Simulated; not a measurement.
A set of related cells and their volume per atom.

Cell A: Cs3Bi2I9 (P6₃/mmc), 28 atoms in the cell, k-point mesh 5×5×2 on the run's own vectors.
```yaml
crystal:
  lattice:
    - [8.65755, 0.00000, 0.00000]
    - [-4.32878, 7.49766, 0.00000]
    - [0.00000, 0.00000, 22.24524]
  atoms:
    - { symbol: I, position: [0.83437, 0.66874, 0.08383] }
    - { symbol: I, position: [0.16563, 0.83437, 0.58383] }
    - { symbol: I, position: [0.33126, 0.16563, 0.08383] }
    - { symbol: I, position: [0.16563, 0.33126, 0.58383] }
    - { symbol: I, position: [0.83437, 0.16563, 0.08383] }
    - { symbol: I, position: [0.66874, 0.83437, 0.58383] }
    - { symbol: I, position: [0.33126, 0.16563, 0.41617] }
    - { symbol: I, position: [0.16563, 0.83437, 0.91617] }
    - { symbol: I, position: [0.83437, 0.66874, 0.41617] }
    - { symbol: I, position: [0.66874, 0.83437, 0.91617] }
    - { symbol: I, position: [0.83437, 0.16563, 0.41617] }
    - { symbol: I, position: [0.16563, 0.33126, 0.91617] }
    - { symbol: I, position: [0.49944, 0.99887, 0.25000] }
    - { symbol: I, position: [0.50056, 0.49944, 0.75000] }
    - { symbol: I, position: [0.00113, 0.50056, 0.25000] }
    - { symbol: I, position: [0.50056, 0.00113, 0.75000] }
    - { symbol: I, position: [0.49944, 0.50056, 0.25000] }
    - { symbol: I, position: [0.99887, 0.49944, 0.75000] }
    - { symbol: Cs, position: [0.33333, 0.66667, 0.06534] }
    - { symbol: Cs, position: [0.66667, 0.33333, 0.56534] }
    - { symbol: Cs, position: [0.33333, 0.66667, 0.43466] }
    - { symbol: Cs, position: [0.66667, 0.33333, 0.93466] }
    - { symbol: Bi, position: [0.33333, 0.66667, 0.84286] }
    - { symbol: Bi, position: [0.66667, 0.33333, 0.34286] }
    - { symbol: Bi, position: [0.33333, 0.66667, 0.65714] }
    - { symbol: Bi, position: [0.66667, 0.33333, 0.15714] }
    - { symbol: Cs, position: [0.00000, 0.00000, 0.25000] }
    - { symbol: Cs, position: [0.00000, 0.00000, 0.75000] }
```

Cell B: Cs3Bi2I9 (P-3m1), 14 atoms in the cell; this is a cell whose start was taken from, or built on, an entry of a structure database, and that this text hasn't matched to a measured one, k-point mesh 6×6×4 on the run's own vectors.
```xyz
14
Lattice="8.7431 0.0000 0.0000 -4.3716 7.5718 0.0000 0.0000 0.0000 10.8077" Properties=species:S:1:pos:R:3 pbc="T T T"
I      2.1830     6.3082     3.6065
I     -2.1830     6.3082     3.6065
I      0.0000     2.5271     3.6065
I      4.3716     5.0446     7.2011
I      6.5546     1.2636     7.2011
I      2.1886     1.2636     7.2011
Bi     4.3716     2.5239     8.7884
Bi     0.0000     5.0478     2.0193
Cs     0.0000     0.0000     0.0000
Cs     4.3716     2.5239     3.5621
Cs     0.0000     5.0478     7.2456
I      6.5573     3.7859     0.0000
I      2.1858     3.7859     0.0000
I      4.3716     0.0000     0.0000
```

Computed with an electronic-structure code (plane waves, PAW), the program's default PAW set. Each column's cells are at rest at that level. Cells are local rest points, mostly with their start's symmetry. Larger cells are relaxed on a coarser mesh till forces fall under 0.03 eV/Å, which some starts already meet. The meshes named are those of the closing points.

Values (Å³):

```
cell    PBE
----  -----
A     51.57
B     51.11
```

With PBE the value of A exceeds that of B by 0.46 Å³.

The program is an electronic-structure code.
